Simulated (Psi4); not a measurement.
**PH2F (SMILES FP): BP86/def2-TZVP (sweep point 3)**

Aim: the vertical singlet–triplet gap of PH2F at BP86/def2-TZVP (sweep point 3), from 2 runs. Input form: a Python script.

The calculation is run with Psi4 1.11.

## (1) The system as given

PH2F: 4 atoms, total charge 0, spin state singlet. SMILES: `FP`. Geometry: relaxed at GFN2-xTB.

Bond lengths: F1–P2 1.632 Å, P2–H3 1.406 Å, P2–H4 1.406 Å. Angles: F1–P2–H3 93.5°, F1–P2–H4 93.5°, H3–P2–H4 91.6°.

## (2) A single-point energy at BP86/def2-TZVP (sweep point 3)

Contents of run.py:

```python
import psi4

psi4.set_memory('1600 MB')
psi4.set_num_threads(1)
psi4.set_output_file('run.log', False)

molecule = psi4.geometry("""
0 1
F      2.19310276     1.26394332    -0.42076642
P     -0.13611697    -0.69746012    -0.90644493
H     -1.99160126     1.08519412    -0.24483292
H     -0.06538452    -1.65167732     1.57206316
units au
symmetry c1
""")

options = {'puream': True, 'scf_type': 'pk', 'dft_radial_points': 99, 'dft_spherical_points': 590}
psi4.set_options(options)

E = psi4.energy('bp86/def2-TZVP')
print(f'total energy {E:.8f} hartree = {E * 27.211386:.5f} eV')
```

Started as:

```console
$ python run.py
```

run.log:

```text
[...]
  Running in c1 symmetry.
[...]
  Nuclear repulsion =   59.629017546950799
[...]
  Multiplicity = 1
[...]
  Nalpha       = 13
  Nbeta        = 13
[...]
    Number of basis functions: 80
[...]
   @RKS iter   1:  -442.42215257745005   -1.87518e-01   6.22853e-03 DIIS/ADIIS
[...]
   @RKS iter   8:  -442.49416519311990   -8.73461e-08   8.07034e-07 DIIS
[...]
    Orbital Energies [Eh]
    ---------------------
    Doubly Occupied:
       1A    -76.398726     2A    -24.276052     3A     -6.354867
       4A     -4.575143     5A     -4.569566     6A     -4.565126
       7A     -1.095275     8A     -0.595846     9A     -0.434558
      10A     -0.413787    11A     -0.384986    12A     -0.320017
      13A     -0.249343
[...]
  @RKS Final Energy:  -442.49416519311990
   => Energetics <=
    Nuclear Repulsion Energy =             59.6290175469507986
    One-Electron Energy =                -731.2274779338096096
    Two-Electron Energy =                 263.6059028837086089
    DFT Exchange-Correlation Energy =     -34.5016076899696458
    Empirical Dispersion Energy =           0.0000000000000000
    VV10 Nonlocal Energy =                  0.0000000000000000
    Total Energy =                       -442.4941651931198976
[...]
 Multipole Moments:
 ------------------------------------------------------------------------------------
     Multipole            Electronic (a.u.)      Nuclear  (a.u.)        Total (a.u.)
 ------------------------------------------------------------------------------------
 L = 1.  Multiply by 2.5417464519 to convert [e a0] to [Debye]
 Dipole X            :          1.5738026           -2.0531182           -0.4793156
 Dipole Y            :          0.3284385           -0.5726232           -0.2441847
 Dipole Z            :         -1.1736663            1.3138706            0.1402043
 Magnitude           :                                                    0.5559019
[...]
```

The script printed:

```text
total energy -442.49416519 hartree = -12040.87953 eV
```

Wall time 6.6 s (1 thread of AMD EPYC 7B13 (Zen 3), shared host); peak memory 0.74 GiB.

## (3) The triplet

Contents of job.py:

```python
import psi4

psi4.set_memory('1600 MB')
psi4.set_num_threads(1)
psi4.core.set_output_file('psi4.out', False)

molecule = psi4.geometry("""
0 3
F      2.19310276     1.26394332    -0.42076642
P     -0.13611697    -0.69746012    -0.90644493
H     -1.99160126     1.08519412    -0.24483292
H     -0.06538452    -1.65167732     1.57206316
units au
symmetry c1
""")

options = {'reference': 'uks', 'puream': True, 'scf_type': 'pk', 'dft_radial_points': 99, 'dft_spherical_points': 590, 'maxiter': 150}
psi4.set_options(options)

result = psi4.energy("bp86/def2-TZVP", molecule=molecule)
print('E =', round(result, 9))
```

Started as:

```console
$ python job.py
```

psi4.out:

```text
[...]
  Running in c1 symmetry.
[...]
  Nuclear repulsion =   59.629017546950799
[...]
  Multiplicity = 3
[...]
  Nalpha       = 14
  Nbeta        = 12
[...]
    Number of basis functions: 80
[...]
   @UKS iter   1:  -442.25891786478621   -2.42831e-02   6.35424e-03 ADIIS/DIIS
[...]
   @UKS iter  10:  -442.34103372318367   -6.98486e-09   1.13328e-07 DIIS
[...]
   @S^2 Observed:                2.002652322E+00
[...]
    Orbital Energies [Eh]
    ---------------------
    Alpha Occupied:
       1A    -76.433118     2A    -24.288173     3A     -6.384672
       4A     -4.604504     5A     -4.599872     6A     -4.599007
       7A     -1.109179     8A     -0.621659     9A     -0.453533
      10A     -0.428312    11A     -0.411610    12A     -0.334421
      13A     -0.304121    14A     -0.107468
    Alpha Virtual:
      15A     -0.046766    16A      0.015594    17A      0.143189
      18A      0.151388    19A      0.167177    20A      0.195630
      21A      0.227353    22A      0.233429    23A      0.265457
      24A      0.283758    25A      0.403238    26A      0.481717
[...]
  @UKS Final Energy:  -442.34103372318367
   => Energetics <=
    Nuclear Repulsion Energy =             59.6290175469507986
    One-Electron Energy =                -730.6300579361369500
    Two-Electron Energy =                 263.1358877541868537
    DFT Exchange-Correlation Energy =     -34.4758810881843232
    Empirical Dispersion Energy =           0.0000000000000000
    VV10 Nonlocal Energy =                  0.0000000000000000
    Total Energy =                       -442.3410337231836706
[...]
 Multipole Moments:
 ------------------------------------------------------------------------------------
     Multipole            Electronic (a.u.)      Nuclear  (a.u.)        Total (a.u.)
 ------------------------------------------------------------------------------------
 L = 1.  Multiply by 2.5417464519 to convert [e a0] to [Debye]
 Dipole X            :          1.6793597           -2.0531182           -0.3737585
 Dipole Y            :          0.3514898           -0.5726232           -0.2211333
 Dipole Z            :         -1.2507882            1.3138706            0.0630824
 Magnitude           :                                                    0.4388334
[...]
```

Standard output:

```text
E = -442.341033723
```

It took 11 s on 1 thread of AMD EPYC 7B13 (Zen 3), shared host; peak memory 0.74 GiB.

## (4) Summary of results

At BP86/def2-TZVP (sweep point 3):

| quantity | value |
| --- | --- |
| singlet: total energy | -442.49417 Eh |
| singlet: dipole moment | 1.41 D |
| singlet: HOMO energy | -6.78 eV |
| singlet: LUMO energy | -1.96 eV |
| singlet: HOMO–LUMO gap | 4.83 eV |
| triplet: total energy | -442.34103 Eh |
| triplet: dipole moment | 1.12 D |
| triplet: HOMO energy (highest over α and β) | -2.92 eV |
| triplet: ⟨S²⟩ | 2.003 |
| vertical energy of the triplet above the singlet | 4.167 eV |

In words: At this shape the triplet lies 4.17 eV (96 kcal/mol) above the singlet.
